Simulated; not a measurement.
# C₂H₃F₂O radical: an energy map over two coordinates, part 2 of 2

How does the energy of C₂H₃F₂O, SMILES F[CH]OCF, spin multiplicity 2 change over two coordinates at once? A grid of runs gives the map.

UKS PBE0-D4/def2-SVP. The steps go on from the part before.

## 7. The map

225 points were computed. Energies in kcal/mol, from the relaxed molecule at the same level:

| change of the bonds O3–C2, O3–C4, all alike (Å) ↓, angle C2–O3–C4 (carried through 180) (°) → | 99.1 | 110.6 | 122.2 | 133.8 | 145.3 | 156.9 | 168.4 | 180.0 | 191.6 | 203.1 | 214.7 | 226.2 | 237.8 | 249.4 | 260.9 |
| --- | --- | --- | --- | --- | --- | --- | --- | --- | --- | --- | --- | --- | --- | --- | --- |
| 0.233 | 33.8 | 32.6 | 36.1 | 42.7 | 50.7 | 58.8 | 65.0 | 67.6 | 66.0 | 60.8 | 53.5 | 46.0 | 39.9 | 36.9 | 40.3 |
| 0.205 | 28.4 | 26.4 | 29.7 | 36.2 | 44.1 | 52.1 | 58.1 | 60.8 | 59.2 | 54.2 | 47.0 | 39.6 | 33.6 | 31.0 | 35.2 |
| 0.178 | 23.5 | 20.9 | 23.9 | 30.1 | 38.0 | 45.8 | 51.8 | 54.4 | 52.9 | 48.0 | 41.0 | 33.7 | 27.8 | 25.6 | 30.8 |
| 0.151 | 19.2 | 15.8 | 18.4 | 24.5 | 32.2 | 39.9 | 45.8 | 48.4 | 47.0 | 42.2 | 35.3 | 28.1 | 22.4 | 20.6 | 26.8 |
| 0.123 | 15.3 | 11.1 | 13.2 | 19.1 | 26.6 | 34.2 | 40.0 | 42.6 | 41.2 | 36.5 | 29.8 | 22.7 | 17.3 | 16.0 | 23.5 |
| 0.096 | 12.4 | 7.2 | 8.9 | 14.4 | 21.8 | 29.3 | 34.9 | 37.5 | 36.2 | 31.6 | 25.0 | 18.1 | 13.0 | 12.3 | 21.1 |
| 0.068 | 10.4 | 4.0 | 5.2 | 10.4 | 17.5 | 24.8 | 30.4 | 32.9 | 31.6 | 27.2 | 20.7 | 14.1 | 9.2 | 9.2 | 19.7 |
| 0.041 | 9.5 | 1.9 | 2.5 | 7.4 | 14.3 | 21.4 | 26.8 | 29.2 | 28.0 | 23.7 | 17.4 | 11.0 | 6.5 | 7.3 | 19.5 |
| 0.014 | 10.0 | 1.0 | 0.9 | 5.4 | 12.0 | 18.9 | 24.2 | 26.6 | 25.4 | 21.2 | 15.0 | 8.9 | 4.9 | 6.5 | 20.7 |
| −0.014 | 12.1 | 1.5 | 0.6 | 4.6 | 10.9 | 17.6 | 22.7 | 25.0 | 23.9 | 19.8 | 13.8 | 7.9 | 4.5 | 7.1 | 23.7 |
| −0.041 | 16.0 | 3.7 | 1.9 | 5.4 | 11.3 | 17.8 | 22.7 | 24.9 | 23.8 | 19.8 | 14.1 | 8.5 | 5.6 | 9.4 | 28.5 |
| −0.068 | 22.0 | 7.9 | 5.0 | 7.9 | 13.5 | 19.6 | 24.3 | 26.5 | 25.4 | 21.5 | 16.0 | 10.8 | 8.6 | 13.7 | 35.6 |
| −0.096 | 30.9 | 14.6 | 10.6 | 12.8 | 17.9 | 23.6 | 28.1 | 30.1 | 29.0 | 25.3 | 20.0 | 15.3 | 13.9 | 20.6 | 45.8 |
| −0.123 | 42.5 | 23.8 | 18.5 | 20.0 | 24.6 | 29.9 | 34.2 | 36.0 | 34.9 | 31.3 | 26.3 | 22.1 | 21.6 | 30.0 | 58.8 |
| −0.151 | 58.2 | 36.7 | 30.0 | 30.5 | 34.5 | 39.4 | 43.3 | 45.0 | 43.9 | 40.4 | 35.8 | 32.2 | 32.7 | 43.1 | 76.0 |

On the same grid, dipole moment (D):

| change of the bonds O3–C2, O3–C4, all alike (Å) ↓, angle C2–O3–C4 (carried through 180) (°) → | 99.1 | 110.6 | 122.2 | 133.8 | 145.3 | 156.9 | 168.4 | 180.0 | 191.6 | 203.1 | 214.7 | 226.2 | 237.8 | 249.4 | 260.9 |
| --- | --- | --- | --- | --- | --- | --- | --- | --- | --- | --- | --- | --- | --- | --- | --- |
| 0.233 | 1.09 | 1.04 | 1.06 | 1.16 | 1.31 | 1.52 | 1.76 | 2.01 | 2.25 | 2.45 | 2.60 | 2.70 | 2.75 | 2.77 | 2.79 |
| 0.205 | 1.06 | 1.03 | 1.07 | 1.16 | 1.32 | 1.53 | 1.77 | 2.01 | 2.23 | 2.42 | 2.56 | 2.65 | 2.69 | 2.71 | 2.72 |
| 0.178 | 1.04 | 1.02 | 1.07 | 1.18 | 1.34 | 1.54 | 1.77 | 2.01 | 2.22 | 2.40 | 2.53 | 2.60 | 2.64 | 2.65 | 2.65 |
| 0.151 | 1.03 | 1.02 | 1.08 | 1.19 | 1.35 | 1.55 | 1.78 | 2.00 | 2.20 | 2.37 | 2.49 | 2.55 | 2.58 | 2.58 | 2.59 |
| 0.123 | 1.02 | 1.03 | 1.10 | 1.21 | 1.37 | 1.57 | 1.78 | 1.99 | 2.18 | 2.33 | 2.44 | 2.49 | 2.51 | 2.51 | 2.52 |
| 0.096 | 1.02 | 1.04 | 1.12 | 1.24 | 1.39 | 1.59 | 1.79 | 1.99 | 2.16 | 2.30 | 2.39 | 2.44 | 2.45 | 2.44 | 2.44 |
| 0.068 | 1.03 | 1.06 | 1.14 | 1.27 | 1.42 | 1.60 | 1.79 | 1.98 | 2.14 | 2.26 | 2.33 | 2.37 | 2.38 | 2.37 | 2.37 |
| 0.041 | 1.05 | 1.09 | 1.18 | 1.30 | 1.45 | 1.62 | 1.80 | 1.97 | 2.11 | 2.21 | 2.28 | 2.30 | 2.30 | 2.29 | 2.30 |
| 0.014 | 1.08 | 1.13 | 1.22 | 1.34 | 1.48 | 1.64 | 1.81 | 1.96 | 2.08 | 2.17 | 2.22 | 2.24 | 2.23 | 2.22 | 2.22 |
| −0.014 | 1.12 | 1.17 | 1.26 | 1.38 | 1.52 | 1.67 | 1.81 | 1.94 | 2.04 | 2.11 | 2.15 | 2.16 | 2.15 | 2.14 | 2.15 |
| −0.041 | 1.17 | 1.22 | 1.31 | 1.43 | 1.55 | 1.69 | 1.82 | 1.93 | 2.01 | 2.06 | 2.09 | 2.09 | 2.07 | 2.06 | 2.07 |
| −0.068 | 1.22 | 1.28 | 1.37 | 1.48 | 1.59 | 1.71 | 1.82 | 1.91 | 1.97 | 2.01 | 2.02 | 2.01 | 1.99 | 1.98 | 2.00 |
| −0.096 | 1.29 | 1.35 | 1.44 | 1.53 | 1.64 | 1.74 | 1.83 | 1.89 | 1.93 | 1.94 | 1.94 | 1.93 | 1.91 | 1.90 | 1.92 |
| −0.123 | 1.35 | 1.42 | 1.50 | 1.59 | 1.68 | 1.77 | 1.83 | 1.87 | 1.88 | 1.88 | 1.87 | 1.85 | 1.83 | 1.83 | 1.85 |
| −0.151 | 1.43 | 1.50 | 1.58 | 1.66 | 1.73 | 1.79 | 1.83 | 1.84 | 1.83 | 1.81 | 1.79 | 1.76 | 1.75 | 1.75 | 1.78 |

On the same grid, largest force on an atom (eV/Å):

```csv
"change of the bonds O3–C2, O3–C4, all alike (Å) ↓, angle C2–O3–C4 (carried through 180) (°) →",99.1,110.6,122.2,133.8,145.3,156.9,168.4,180.0,191.6,203.1,214.7,226.2,237.8,249.4,260.9
0.233,6.6,5.1,4.7,4.9,5.1,5.1,5.0,4.9,4.8,4.8,4.8,4.7,4.5,4.8,6.5
0.205,6.4,4.9,4.5,4.8,4.9,5.0,4.9,4.8,4.7,4.7,4.7,4.6,4.4,4.6,6.3
0.178,6.2,4.6,4.3,4.6,4.8,4.8,4.7,4.6,4.6,4.6,4.5,4.4,4.2,4.4,6.1
0.151,5.8,4.3,4.0,4.3,4.5,4.6,4.5,4.4,4.4,4.4,4.3,4.2,4.0,4.1,5.7
0.123,5.4,3.9,3.6,4.0,4.2,4.3,4.2,4.1,4.1,4.1,4.1,3.9,3.6,3.6,5.3
0.096,4.8,3.4,3.1,3.5,3.8,3.9,3.8,3.7,3.7,3.8,3.7,3.5,3.2,3.2,4.8
0.068,4.1,2.8,2.5,3.0,3.3,3.4,3.3,3.2,3.2,3.3,3.2,3.0,2.6,2.5,4.1
0.041,3.3,2.0,1.7,2.3,2.6,2.8,2.7,2.6,2.7,2.7,2.7,2.4,1.9,1.8,3.3
0.014,2.2,1.1,0.9,1.6,1.9,2.0,2.0,1.9,2.0,2.1,2.1,1.7,1.1,0.9,2.5
−0.014,2.8,1.1,1.0,1.7,2.0,1.8,1.1,0.9,1.6,2.4,2.7,2.3,1.4,1.2,3.5
−0.041,3.8,2.5,2.1,2.6,2.7,2.1,1.0,0.5,1.9,2.9,3.4,3.2,2.5,2.5,4.8
−0.068,5.4,4.1,3.4,3.6,3.4,2.6,1.8,1.6,2.2,3.5,4.2,4.3,3.8,4.1,6.6
−0.096,7.4,6.1,5.2,4.9,4.4,3.8,3.5,3.3,3.3,4.2,5.2,5.6,5.4,6.1,8.7
−0.123,9.8,8.4,7.4,6.8,6.3,5.8,5.4,5.3,5.3,5.5,6.4,7.1,7.2,8.5,11.3
−0.151,12.6,11.2,10.2,9.4,8.8,8.3,7.9,7.7,7.7,7.9,8.3,8.9,9.7,11.3,14.3
```

Energy (kcal/mol) at eleven even steps along the easiest path on the interpolated surface, from (122.2°, −0.014 Å): 0.0, 2.7, 8.1, 15.9, 21.4, 24.7, 24.0, 20.2, 13.5, 7.9, 4.3.

## 8. Outcome

This closing draws on all 2 parts.

| quantity | value |
| --- | --- |
| lowest point | (122.2°, −0.014 Å), 0.6 kcal/mol |
| highest computed point | (260.9°, −0.151 Å), 75.4 kcal/mol above the lowest |
| dipole moment (D) | 1.02 at (99.1°, 0.123 Å) to 2.79 at (260.9°, 0.233 Å); 1.26 at the lowest point |
| largest force on an atom (eV/Å) | 0.5 at (180.0°, −0.041 Å) to 14.3 at (260.9°, −0.151 Å); 1.0 at the lowest point |
| time for the whole task | 19 min on 1 thread, shared host |

The lowest computed point is at (122.2°, −0.014 Å), 0.6 kcal/mol from the relaxed molecule at the same level. The grid is coarse, so the lowest point of the scanned range may lie between grid points; coordinates that were held can hide deeper minima. A higher local minimum lies near (237.8°, −0.014 Å) (3.9 kcal/mol above the lowest at that grid point). The highest computed point, (260.9°, −0.151 Å), lies 75.4 kcal/mol above the lowest. On the interpolated surface the easiest way out of the lowest well to the well at (237.8°, −0.014 Å) passes a barrier of about 25 kcal/mol. Round the minimum the valley is somewhat tilted: raising the first coordinate shifts the best value of the second coordinate downwards (coupling k₁₂/√(k₁₁k₂₂) about 0.2).

Hardware for the timed run behind this: one thread of Arm Neoverse V2. The machine was shared with other jobs. The program was a development build.
